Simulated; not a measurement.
Job for the program: R-RI-MP2/aug-cc-pV(Q+d)Z on CH6Si (SMILES C[SiH3]). Files ending in .json are basis or fitting sets from the Basis Set Exchange.

Input:
```yaml
crystal:
  periodic: [false, false, false]
  atoms:
    - {symbol: C, position_ang: [-0.79605221, -1.09450329, 3.71646832]}
    - {symbol: Si, position_ang: [0.06997300, 0.55596134, 3.51954696]}
    - {symbol: H, position_ang: [-0.80019361, -1.63905904, 2.77135961]}
    - {symbol: H, position_ang: [-1.83063345, -0.95488001, 4.03513664]}
    - {symbol: H, position_ang: [-0.29288685, -1.71064578, 4.46385960]}
    - {symbol: H, position_ang: [1.47665764, 0.36600108, 3.08786597]}
    - {symbol: H, position_ang: [0.07712091, 1.30093630, 4.80297334]}
    - {symbol: H, position_ang: [-0.61364450, 1.39306706, 2.50314156]}
basis:
  gaussian:
    orbitals: aug-cc-pV_Q+d_Z.json
    fitting: {mean_field: def2-universal-JKFIT, correlation: aug-cc-pVQZ-RIFIT.json}
magnetization: {spin_polarized: false}
correlation: {method: mp2, electrons: outside_noble_gas}
scf: {lower_state_search: off}
```

Output:

```
Functional definition: HF
[...]
these checks for a lower state are left out or cut short: stability, starts, cluster_reference, orbital_swaps, neighbouring_geometries, increment
integrals: 0.61 GiB planned
311 factors; integrals over basis functions are off by at most 6.1e0 eV
mean field: 0.92 GiB planned
mean field evaluation 1: about -8986.6828 eV, gradient 2.7e1 eV
mean field evaluation 2: about -8988.4448 eV, gradient 1.1e1 eV
mean field evaluation 4: about -8988.7966 eV, gradient 2.7e-1 eV
mean field evaluation 8: about -8988.7967 eV, gradient 1.9e-6 eV
mean field -8988.79670211 eV, -330.3321859774 hartree, gradient 1.9e-6 eV, S^2 0.000000; 0 other end points of the search recorded, 0 dependent functions left out
6 core orbitals not correlated
842 factors; their error is unknown
reference -8988.79670211 eV, -330.3321859774 hartree; 7, 7 occupied and 432, 432 virtual orbitals, 842 factors
second order -9.28422941 eV of doubles, -0.00000000 eV of singles
Total energy: -8998.08093152 eV, -330.6733751152 hartree
Checks for a lower state left out: stability, starts, cluster_reference, orbital_swaps, neighbouring_geometries, increment
```

The run converged.

Cost: around 5 core-seconds (rough).
